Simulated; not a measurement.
**A rate constant, worked out**

An elementary step of C3H4OS, singlet (C₃H₄OS (C=CC(O)=S) → C₃H₄OS (C=CC(=O)S); H–O broken or loosened, H–S formed or tightened). The start structure is the reactant molecule, and the electronic barrier above it is 1.272 eV by CCSD(T) at an estimated basis limit (MP2 extrapolated from triple and quadruple zeta, plus CCSD(T) − MP2 in triple zeta). Program: an electronic-structure code. Basis: def2-TZVPP and def2-QZVPP. Cores are frozen in the correlated methods. Extrapolation: Hartree–Fock as exp(−7.88 √X), correlation as X^−2.97. Harmonic wavenumbers at PBE0-D4/def2-TZVP, in cm⁻¹:

Start: 110, 251, 447, 456, 523, 680, 735, 764, 1006, 1013, 1021, 1144, 1278, 1346, 1411, 1451, 1703, 3163, 3190, 3263, 3749.

Saddle: 1708i, 114, 219, 431, 503, 598, 724, 751, 945, 998, 1016, 1025, 1274, 1306, 1435, 1551, 1707, 1848, 3161, 3196, 3258.

(1) Work out the transition-state-theory rate constant at 900 K from these numbers alone (harmonic vibrations; rotation, path degeneracy and anharmonicity left out), and the Wigner tunnelling factor. Use 1 cm⁻¹ = 1.2398 × 10⁻⁴ eV and k_B = 8.617 × 10⁻⁵ eV/K.

The T1 diagnostic stays at or below 0.021. The restricted Hartree–Fock reference is unstable towards an unrestricted one at one or more of these structures.

## Answers

(1) Zero-point energies, half the sums: start 28704/2 cm⁻¹ = 1.7794 eV; saddle, real modes only, 26060/2 cm⁻¹ = 1.6155 eV.
Barrier with zero-point energy: 1.272 + 1.6155 − 1.7794 = 1.1081 eV.
k_BT = 0.07756 eV, so the barrier is 14.29 k_BT.
Vibrational partition functions from the zero-point level, ln q = −Σ ln(1 − exp(−hν/k_BT)): start 7.362, saddle 7.039.
k = (k_BT/h) exp(ln q‡ − ln q) exp(−E0/k_BT), with log₁₀(k_BT/h in s⁻¹) = 13.27: log₁₀ k = 13.27 + (-0.323 − 14.29)/2.3026 = 6.92, so k ≈ 8 × 10^(6) s⁻¹.
Wigner factor: 1 + (hν‡/k_BT)²/24 = 1 + (2.73)²/24 = 1.31. A change of 1 kcal/mol (0.043 eV) in the barrier would change k by a factor of 1.7 at this temperature.

For scale, one of the runs: CCSD(T)/def2-TZVPP, 222 basis functions, launched by `dft run in.yaml --threads 4 --pin off --events-out ev --progress --plain --max-ram 9574MiB`. Hardware: 4 CPU threads of an Arm Neoverse V1, shared host. Wall time 86 s; peak host memory 3.6 GiB.
